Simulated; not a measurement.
Two isomers of C4H7FS: A = `CC(=S)C(C)F`, B = `C/C=C(\F)SC`.

Calculated with an electronic-structure code (gas phase, PBE0-D4/def2-TZVP geometries, no zero-point term in ΔE). CCSD(T)/CBS adds triple-zeta CCSD(T) − MP2 to the extrapolated MP2 energy (def2 sets, frozen cores). DFT in def2-TZVPP. B3LYP here is the variant with VWN-RPA as its local correlation; programs differ in this. One conformer a species, not always the lowest.

A:

Z-matrix (Å, degrees):
```
C
C 1 1.486
H 1 1.087 2 110.9
H 1 1.095 2 109.4 3 121.5
H 1 1.095 2 110.4 3 -122.7
S 2 1.617 1 124.2 3 -4.4
C 2 1.509 1 116.2 3 174.0
C 7 1.514 2 111.7 1 -101.1
F 7 1.391 2 110.1 1 19.5
H 7 1.093 2 108.9 1 136.6
H 8 1.092 7 110.6 2 57.5
H 8 1.091 7 109.4 2 177.4
H 8 1.090 7 109.7 2 -62.7
```

B:

Z-matrix (Å, degrees):
```
C
C 1 1.488
H 1 1.094 2 110.8
H 1 1.094 2 110.7 3 118.3
H 1 1.089 2 111.7 3 -120.8
C 2 1.327 1 125.1 3 120.4
H 2 1.083 1 118.8 3 -60.5
S 6 1.740 2 125.0 1 171.3
F 6 1.349 2 120.4 1 -3.8
C 8 1.805 6 100.6 2 128.9
H 10 1.090 8 106.2 6 176.3
H 10 1.089 8 110.7 6 58.1
H 10 1.090 8 110.9 6 -64.9
```

(1) Which is lower in electronic energy at CCSD(T)/CBS, and by how much? (An estimate is asked.)

(2) Give E(B) − E(A) in kJ/mol with PBE-D4, B3LYP, MP2/def2-TZVPP, HF/def2-TZVPP, ωB97M-V, CCSD(T)/def2-TZVPP, r2SCAN-D4. (Estimate.)

Largest T1 diagnostic: 0.014.

Answers

(1) Computed: A, by 28.8 kJ/mol.

(2) The program gave: PBE-D4 15.1, B3LYP 16.8, MP2/def2-TZVPP 32.2, HF/def2-TZVPP 25.0, ωB97M-V 23.5, CCSD(T)/def2-TZVPP 31.2, r2SCAN-D4 20.4. None reverses the order clearly.

In def2-TZVPP, CCSD(T) changes the Hartree–Fock value by +6.2 kJ/mol (the triples alone add +1.6 kJ/mol) and MP2 changes it by +7.1 kJ/mol. The D4 term adds +3.5 kJ/mol with B3LYP and +1.9 kJ/mol with PBE0; it sums over pairs of atoms, weighted by their polarisabilities, and B3LYP, whose exchange is more repulsive, gets the larger term.

Wall-clock times of runs on species here (13 atoms): PBE-D4/def2-TZVPP single point (2 runs), 2.1 to 2.2 s each; r2SCAN-D4/def2-TZVPP single point (2 runs), 2.2 to 2.3 s each; PBE0-D4/def2-TZVPP single point (2 runs), 1.9 to 2.7 s each; wB97M-V/def2-TZVPP single point (2 runs), 3.8 to 6.5 s each; CCSD(T)/def2-TZVPP single point (2 runs), 4 to 8.5 s each; PBE0-D4/def2-TZVP relaxation (2 runs), 12 to 21 s each. They ran on one NVIDIA H100 GPU, with 2 threads of AMD EPYC 7R13. The hosts and some GPUs were shared, and the program was a development build.
